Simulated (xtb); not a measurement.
C2H6, charge -1, doublet, at the geometry of the source list (a state made from the parent by changing its charge; the spin is typed, not shown lowest). Base run: GFN2-xTB (xtb 6.7.1).

Geometry (Å):
```xyz
8

C     -0.7527     0.1048    -0.0134
C      0.7527    -0.1048     0.0134
H     -1.2199    -0.5590    -0.7375
H     -0.9928     1.1300    -0.2865
H     -1.1860    -0.0978     0.9636
H      0.9928    -1.1300     0.2865
H      1.2199     0.5590     0.7375
H      1.1860     0.0978    -0.9636
```
Charge -1, spin multiplicity 2.
All else is at xtb's defaults.
Base energy -7.06811 Eh.

Each row names what was changed in the base input (with any setting that the change needs).

```
change          ΔE vs base (kcal/mol)  G_solv (kcal/mol)  SCF cycles
--------------  ---------------------  -----------------  ----------
base                            0.000                  -           9
acc = 0.1                       0.000                  -          11
etemp = 1000                   -0.373                  -          10
alpb = toluene                 -50.91             -50.93           9
gbsa = water                    -63.3             -63.40          10
acc = 0.0001                    0.000                  -          13
alpb = water                    -66.9             -66.93          10
```

ALPB and GBSA are two models with their own fitted parameters for each solvent, which aren't always the measured dielectric constant.
